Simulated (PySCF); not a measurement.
CF4, charge -1, doublet, at the geometry of the source list (a state made from the parent by changing its charge; the spin is typed, not shown lowest) (in this run its highest filled SCF level lies above zero, so its values depend strongly on the basis, on diffuse functions most of all). Base run: HF/def2-SV(P) in PySCF.

Geometry (Å):
```xyz
5

F     -0.0365    -1.0307    -0.8145
C      0.0000     0.0000     0.0000
F     -0.1386     1.1093    -0.6908
F     -0.9771    -0.0971     0.8734
F      1.1522     0.0184     0.6318
```
Charge -1, spin multiplicity 2.
Orbitals are unrestricted.
All else is at PySCF's defaults.
Base energy -434.94768 Eh.

The base run was repeated with changes; each row names its change, and settings that it needs were set with it.

```json
[
 {"change": "base", "ΔE vs base (kcal/mol)": "0.000", "<S^2>": "0.753", "SCF cycles": "21", "outcome": "converged"},
 {"change": "charge = -1; multiplicity = 4", "ΔE vs base (kcal/mol)": "-", "<S^2>": "-", "SCF cycles": "50", "outcome": "not converged"},
 {"change": "charge = 1; multiplicity = 2", "ΔE vs base (kcal/mol)": "___", "<S^2>": "___", "SCF cycles": "31", "outcome": "converged"},
 {"change": "charge = 0; multiplicity = 3; reference = restricted open-shell", "ΔE vs base (kcal/mol)": "194.4", "<S^2>": "2.000", "SCF cycles": "29", "outcome": "converged"},
 {"change": "charge = -1; multiplicity = 6", "ΔE vs base (kcal/mol)": "-", "<S^2>": "-", "SCF cycles": "50", "outcome": "not converged"},
 {"change": "charge = -2; multiplicity = 1", "ΔE vs base (kcal/mol)": "391.9", "<S^2>": "0.000", "SCF cycles": "10", "outcome": "converged"},
 {"change": "charge = -1; multiplicity = 4; reference = restricted open-shell", "ΔE vs base (kcal/mol)": "-", "<S^2>": "-", "SCF cycles": "50", "outcome": "not converged"},
 {"change": "charge = 0; multiplicity = 1", "ΔE vs base (kcal/mol)": "-218.2", "<S^2>": "0.000", "SCF cycles": "8", "outcome": "converged"},
 {"change": "charge = 0; multiplicity = 3", "ΔE vs base (kcal/mol)": "182.3", "<S^2>": "2.042", "SCF cycles": "35", "outcome": "converged"},
 {"change": "reference = restricted open-shell", "ΔE vs base (kcal/mol)": "0.91", "<S^2>": "0.750", "SCF cycles": "11", "outcome": "converged"}
]
```

Problem. Complete the blanks.

Solution. 
- charge = 1; multiplicity = 2, ΔE vs base (kcal/mol): 178.7
- charge = 1; multiplicity = 2, <S^2>: 0.784

Open shells are given as the SCF converged; they aren't shown to be the lowest states, and a large step between rows can be another state.

All states are at the same geometry, so the differences are vertical. Another spin state of an ion may lie lower. Anions depend strongly on diffuse functions, and one that lies above the neutral species isn't bound at this level. A row whose <S^2> is well above S(S+1) is a mixture of spin states.
